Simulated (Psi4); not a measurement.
**BLYP/def2-SVPD run of P4 (SMILES P12P3P1P23)**

Aim: the vertical ionisation energy of P4 at BLYP/def2-SVPD, from 2 runs. 

The results are computed with Psi4 1.11.

3 further runs of the same task are left out: 2 that didn't finish, 1 set aside as unsound or not needed.

**1. The molecule**

P4: 4 atoms, total charge 0, spin state singlet. As SMILES, `P12P3P1P23`. The shape is that of a PBE0-D4/def2-TZVP optimisation.

Bond lengths: P1–P2 2.184 Å, P1–P3 2.184 Å, P2–P3 2.184 Å, P1–P4 2.184 Å, P2–P4 2.184 Å, P3–P4 2.184 Å. Some angles: P1–P2–P3 60.0°, P1–P2–P4 60.0°, P3–P2–P4 60.0°, P2–P1–P3 60.0°, P2–P1–P4 60.0°, P3–P1–P4 60.0°, P1–P3–P2 60.0°, P1–P3–P4 60.0°, P2–P3–P4 60.0°, P1–P4–P2 60.0°.

**2. The energy at BLYP/def2-SVPD**

Contents of p4.in:

```
memory 1.6 GB

molecule {
  P     -0.724800    -0.100000     1.119400
  P      1.294900     0.109800     0.315700
  P     -0.185000    -1.091700    -0.749800
  P     -0.385100     1.081900    -0.685200
  symmetry c1
  no_reorient
  no_com
}

set basis def2-SVPD
set puream true
set e_convergence 1e-09
set d_convergence 1e-08
set scf_type pk
set dft_radial_points 99
set dft_spherical_points 590

result = energy("blyp")
print_variables()
```

Started as:

```sh
$ psi4 -n 1 p4.in p4.out
```

p4.out:

```text
[...]
  Running in c1 symmetry.
[...]
  Nuclear repulsion =  327.132424195368571
[...]
  Multiplicity = 1
[...]
  Nalpha       = 30
  Nbeta        = 30
[...]
    Number of basis functions: 96
[...]
   @RKS iter   1: -1364.91504972586745    2.68684e-01   4.39997e-03 ADIIS/DIIS
[...]
   @RKS iter   9: -1365.03513366085690   -4.77485e-12   5.64409e-09 DIIS
[...]
    Orbital Energies [Eh]
    ---------------------
    Doubly Occupied:
       1A    -76.380989     2A    -76.380956     3A    -76.380953
       4A    -76.380951     5A     -6.329136     6A     -6.329089
       7A     -6.329087     8A     -6.329086     9A     -4.559023
      10A     -4.558535    11A     -4.558533    12A     -4.558532
      13A     -4.556809    14A     -4.556808    15A     -4.556778
      16A     -4.556778    17A     -4.556777    18A     -4.556666
      19A     -4.556665    20A     -4.556664    21A     -0.747165
      22A     -0.486537    23A     -0.486527    24A     -0.486523
      25A     -0.313170    26A     -0.263688    27A     -0.263679
      28A     -0.263675    29A     -0.235998    30A     -0.235996
[...]
  @RKS Final Energy: -1365.03513366085690
   => Energetics <=
    Nuclear Repulsion Energy =            327.1324241953685714
    One-Electron Energy =               -2539.4718246249854019
    Two-Electron Energy =                 940.2811065479272656
    DFT Exchange-Correlation Energy =     -92.9768397791672641
    Empirical Dispersion Energy =           0.0000000000000000
    VV10 Nonlocal Energy =                  0.0000000000000000
    Total Energy =                      -1365.0351336608569000
[...]
 Multipole Moments:
 ------------------------------------------------------------------------------------
     Multipole            Electronic (a.u.)      Nuclear  (a.u.)        Total (a.u.)
 ------------------------------------------------------------------------------------
 L = 1.  Multiply by 2.5417464519 to convert [e a0] to [Debye]
 Dipole X            :         -0.0000067           -0.0000000           -0.0000067
 Dipole Y            :         -0.0000010            0.0000000           -0.0000010
 Dipole Z            :         -0.0028368            0.0028346           -0.0000022
 Magnitude           :                                                    0.0000072
[...]
```

It took 13 s on 1 thread of Intel Xeon Platinum 8259CL at 2.50GHz (Skylake/Cascade Lake), shared host; peak memory 0.63 GiB.

**3. The doublet cation: energy and gradient at UBLYP/def2-SVPD**

Contents of calc.dat:

```
memory 1600 MB

molecule system {
  1 2
  P
  P 1 r2
  P 1 r3 2 a3
  P 3 r4 1 a4 2 d4

  r2 = 2.183836
  r3 = 2.183749
  a3 = 60.00032
  r4 = 2.183747
  a4 = 60.00076
  d4 = -70.53034
  symmetry c1
}

set {
  reference uks
  puream true
  e_convergence 1e-09
  d_convergence 1e-08
  scf_type pk
  dft_radial_points 99
  dft_spherical_points 590
  maxiter 100
}

gradient("blyp/def2-SVPD")
```

Started as:

```sh
$ psi4 calc.dat calc.out -n 1
```

calc.out:

```text
[...]
  Running in c1 symmetry.
[...]
  Nuclear repulsion =  327.132413600121652
[...]
  Multiplicity = 2
[...]
  Nalpha       = 30
  Nbeta        = 29
[...]
    Number of basis functions: 96
[...]
   @UKS iter   1: -1364.65048986084366    5.33244e-01   2.80808e-03 ADIIS/DIIS
[...]
   @UKS iter  23: -1364.69139749105557   -3.77440e-11   9.73098e-09 DIIS
[...]
   @S^2 Observed:                7.524067117E-01
[...]
    Orbital Energies [Eh]
    ---------------------
    Alpha Occupied:
       1A    -76.619877     2A    -76.619845     3A    -76.619839
       4A    -76.619836     5A     -6.566858     6A     -6.566811
       7A     -6.566807     8A     -6.566804     9A     -4.797964
      10A     -4.797949    11A     -4.797826    12A     -4.797819
      13A     -4.795544    14A     -4.795070    15A     -4.795063
      16A     -4.795018    17A     -4.793091    18A     -4.793036
      19A     -4.793031    20A     -4.792948    21A     -0.986239
      22A     -0.729027    23A     -0.715774    24A     -0.715754
      25A     -0.531588    26A     -0.488507    27A     -0.486593
      28A     -0.486582    29A     -0.476251    30A     -0.457997
    Alpha Virtual:
[...]
  @UKS Final Energy: -1364.69139749105557
   => Energetics <=
    Nuclear Repulsion Energy =            327.1324136001216516
    One-Electron Energy =               -2525.4342271697928481
    Two-Electron Energy =                 926.3160209222131698
    DFT Exchange-Correlation Energy =     -92.7056048435976692
    Empirical Dispersion Energy =           0.0000000000000000
    VV10 Nonlocal Energy =                  0.0000000000000000
    Total Energy =                      -1364.6913974910555680
[...]
 Multipole Moments:
 ------------------------------------------------------------------------------------
     Multipole            Electronic (a.u.)      Nuclear  (a.u.)        Total (a.u.)
 ------------------------------------------------------------------------------------
 L = 1.  Multiply by 2.5417464519 to convert [e a0] to [Debye]
 Dipole X            :         -0.0000070            0.0000000           -0.0000070
 Dipole Y            :         -0.0000350            0.0000000           -0.0000350
 Dipole Z            :          0.0000373           -0.0000000            0.0000373
 Magnitude           :                                                    0.0000516
[...]
  -Total Gradient:
     Atom            X                  Y                   Z
    ------   -----------------  -----------------  -----------------
       1       -0.001257931325     0.054602449893     0.033631594571
       2       -0.051041548322     0.019369599313    -0.033614543365
       3       -0.001319427004    -0.056416831574    -0.030506256633
       4        0.053617042508    -0.017559067117     0.030487419677
[...]
```

It took 43 s on 1 thread of Intel Xeon Platinum 8259CL at 2.50GHz (Skylake/Cascade Lake), shared host; peak memory 0.63 GiB.

**4. What came out**

At BLYP/def2-SVPD:

| quantity | value |
| --- | --- |
| singlet P4: total energy | -1365.03513 Eh |
| singlet P4: dipole moment | 0.00 D |
| singlet P4: HOMO energy | -6.42 eV |
| singlet P4: LUMO energy | -1.31 eV |
| singlet P4: HOMO–LUMO gap | 5.11 eV |
| doublet cation: total energy | -1364.69140 Eh |
| doublet cation: HOMO energy (highest over α and β) | -12.33 eV |
| doublet cation: LUMO energy (lowest over α and β) | -12.31 eV |
| doublet cation: ⟨S²⟩ | 0.752 |
| doublet cation: largest force on an atom | 3.299 eV/Å |
| vertical ionisation energy (to the doublet cation) | 9.354 eV |

**Reading.** Removing an electron at fixed nuclei costs 9.35 eV (902 kJ/mol). −ε(HOMO) before ionisation, 6.42 eV, is 2.93 eV below this ionisation energy.
